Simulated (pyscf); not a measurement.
# Multi-bond step: C⁻≡N⁺–CH₃ (SMILES [C-]#[N+]C) + H₂ (SMILES [H][H]) -> C₂H₃N (SMILES [C]1CN1) [singlet] + H₂ (SMILES [H][H])

Gas phase, singlet surface, charge 0. Bonds broken: C1–H6, H7–H8. Bonds formed: C1–C3, N2–H8, H6–H7. PySCF, gas phase, ωB97X-D3(BJ)/def2-SVP geometries.

Transition state (Å):

```xyz
8

C     -1.4473     0.1830    -0.5322
N     -0.4113    -0.6603     0.0344
C     -1.0750    -1.5613     0.5200
H     -2.0594     0.7394     0.1845
H     -1.9505    -0.2067    -1.4226
H     -0.2526     1.0143    -0.9406
H      0.7036     0.9360    -0.8296
H      0.6117    -0.1158    -0.2167
```

One imaginary mode, 1756i cm⁻¹; descent along it reached the two sides named.

| bond | change | reactant side (Å) | saddle | product side |
|---|---|---|---|---|
| C1–H6 | breaks | 1.100 | 1.512 | 3.1 |
| H7–H8 | breaks | 0.761 | 1.221 | 2.8 |
| C1–C3 | forms | 2.593 | 2.071 | 1.562 |
| N2–H8 | forms | 2.9 | 1.186 | 1.016 |
| H6–H7 | forms | 2.8 | 0.966 | 0.760 |

Electronic energies relative to the separated reactants (kcal/mol):

```csv
level,barrier,reaction energy,reverse barrier
ωB97X-D3(BJ)/def2-TZVP,95.8,+51.4,44.4
PBE/def2-TZVP,80.4,+48.4,31.9
r²SCAN/def2-TZVP,84.9,+50.7,34.2
B3LYP-D3(BJ)/def2-TZVP,90.2,+54.0,36.2
PBE0-D3(BJ)/def2-TZVP,86.9,+49.0,37.9
M06-2X/def2-TZVP,95.9,+51.2,44.8
ωB97M-D3(BJ)/def2-TZVP,93.2,+52.3,40.9
HF/def2-TZVP,120.5,+59.3,61.2
```

With ωB97M-D3(BJ)/def2-TZVP energies and thermal terms (ideal gas, 1 atm, RRHO with modes under 100 cm⁻¹ raised to 100, one conformer, R ln 2 for chiral ones without a mode under 150 cm⁻¹), in kcal/mol:

```json
[
 {"T (K)": "298", "ΔH‡": "91.4", "ΔG‡": "99.4", "ΔH": "+51.7", "ΔG": "+51.6"},
 {"T (K)": "600", "ΔH‡": "90.6", "ΔG‡": "108.0", "ΔH": "+51.7", "ΔG": "+51.5"},
 {"T (K)": "900", "ΔH‡": "90.7", "ΔG‡": "116.7", "ΔH": "+51.9", "ΔG": "+51.3"},
 {"T (K)": "1200", "ΔH‡": "91.1", "ΔG‡": "125.3", "ΔH": "+52.0", "ΔG": "+51.1"}
]
```

The same reactants have a lower exit, to H₂C=N–CH₃ (barrier +60.2 kcal/mol at ωB97M-D3(BJ)/def2-TZVP, against +93.2 kcal/mol here). C⁻≡N⁺–CH₃ lies 22.5 kcal/mol over its isomer H₃C–C≡N (electronic energy, ωB97M-D3(BJ)/def2-TZVP). cyclic C₂H₃N (SMILES [C]1CN1) [singlet] lies 74.8 kcal/mol over its isomer H₃C–C≡N (electronic energy, ωB97M-D3(BJ)/def2-TZVP). One saddle was located; it need not be the lowest between these sides.
